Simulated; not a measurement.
Input (LC-wPBE/def2-TZVPD):

Input:
```yaml
crystal:
  periodic: [false, false, false]
  atoms:
    - {symbol: C, position_ang: [-0.00000000, -0.00000000, -0.59802389]}
    - {symbol: N, position_ang: [0.00000000, 0.00000000, 0.53145448]}
    - {symbol: H, position_ang: [-0.00000000, -0.00000000, -1.67932452]}
    - {symbol: H, position_ang: [0.00000000, 0.00000000, 1.54728651]}
basis:
  gaussian:
    orbitals: def2-TZVPD
hamiltonian:
  xc: {name: LC-wPBE}
total_charge: 1
output: {forces: true}
```

Output:

```
Functional definition: LC-wPBE
integrals: 0.01 GiB planned
455 factors; their error is unknown
integrals: 0.05 GiB planned
212 factors; integrals over basis functions are off by at most 8.0e-5 eV
mean field: 0.20 GiB planned
mean field evaluation 1: about -2542.4448 eV, gradient 6.3e1 eV
mean field evaluation 2: about -2541.0593 eV, gradient 6.6e1 eV
mean field evaluation 4: about -2549.0082 eV, gradient 1.3e0 eV
mean field evaluation 8: about -2548.9953 eV, gradient 4.0e-1 eV
mean field evaluation 16: about -2548.9955 eV, gradient 1.5e-5 eV
mean field -2548.99550603 eV, -93.6738570754 hartree, gradient 1.5e-5 eV, S^2 0.000000; 0 other end points of the search recorded, 0 dependent functions left out
the calculation of the forces begins
reference -2548.99550603 eV, -93.6738570755 hartree; 7, 7 occupied and 85, 85 virtual orbitals, 455 factors
Total energy: -2548.99550603 eV, -93.6738570755 hartree
Atom 0 at    -0.000000    -0.000000    -0.598024 Å, force    -0.000000     0.000000     0.646160 eV/Å
Atom 1 at     0.000000     0.000000     0.531454 Å, force     0.000000    -0.000000    -0.590471 eV/Å
Atom 2 at    -0.000000    -0.000000    -1.679325 Å, force     0.000000    -0.000000    -0.113405 eV/Å
Atom 3 at     0.000000     0.000000     1.547287 Å, force     0.000000    -0.000000     0.057716 eV/Å
Dipole moment:     0.000000     0.000000    -0.072406 e Å
```

It need not be the lowest isomer of its formula.
